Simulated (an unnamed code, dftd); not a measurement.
System: SiF3, charge 0, doublet. SiF3 (SMILES F[Si](F)F, doublet).
B3LYP-D3(BJ)/def2-TZVP minimum from the unnamed code:
```xyz
4

Si     0.2161     0.2098     0.2226
F     -0.7209    -0.7467     1.0769
F     -0.7144     1.1195    -0.6880
F      1.0991    -0.6990    -0.7351
```
Charge 0, spin multiplicity 2.

Wanted: enthalpy of formation at 298 K (by atomisation, with harmonic B3LYP-D3(BJ) thermal terms and the atoms' measured values of the G2/97 table; no spin-orbit terms), in kcal/mol. Radicals and triplets start from unrestricted determinants; spin-orbit coupling is neglected. Correlated methods leave the cores frozen. Rows without X2C or -DK are non-relativistic. CBS(X,Y): correlation extrapolated as X^-3, Hartree-Fock from the larger set. A bracket is a step between two methods taken in the basis named. The functionals are non-relativistic, so their misses hold any scalar relativity. Double hybrids freeze cores in their MP2 part. '+ core + X2C': CCSD(T) terms for core correlation (cc-pwCVTZ, 1s frozen past Ne) and scalar relativity (cc-pVTZ-DK).

| level | program | enthalpy of formation at 298 K (kcal/mol) | difference against the last row |
|---|---|---|---|
| r2SCAN/def2-TZVPD | unnamed code | -240.1 | 0.5 |
| r2SCANh/def2-TZVPD | unnamed code | -234.2 | 6.4 |
| B2PLYP-D4/def2-TZVPD | unnamed code + dftd4 | -234.4 | 6.2 |
| B2GP-PLYP-D4/def2-TZVPD | unnamed code + dftd4 | -234.2 | 6.4 |
| MP2/cc-pV(T+d)Z | unnamed code | -249.7 | -9.1 |
| MP2/cc-pV(Q+d)Z | unnamed code | -261.2 | -20.6 |
| CCSD(T)/CBS(cc-pV(T+d)Z,cc-pV(Q+d)Z) + core + X2C | unnamed code | -240.0 | 0.6 |
| CCSDT(Q)/cc-pV(D+d)Z | unnamed code | -180.4 | 60.2 |
| CCSD(T)/CBS(cc-pV(T+d)Z,cc-pV(Q+d)Z) + [CCSDT(Q) - CCSD(T)]/cc-pV(D+d)Z + core + X2C | unnamed code | -240.6 | 0.0 |
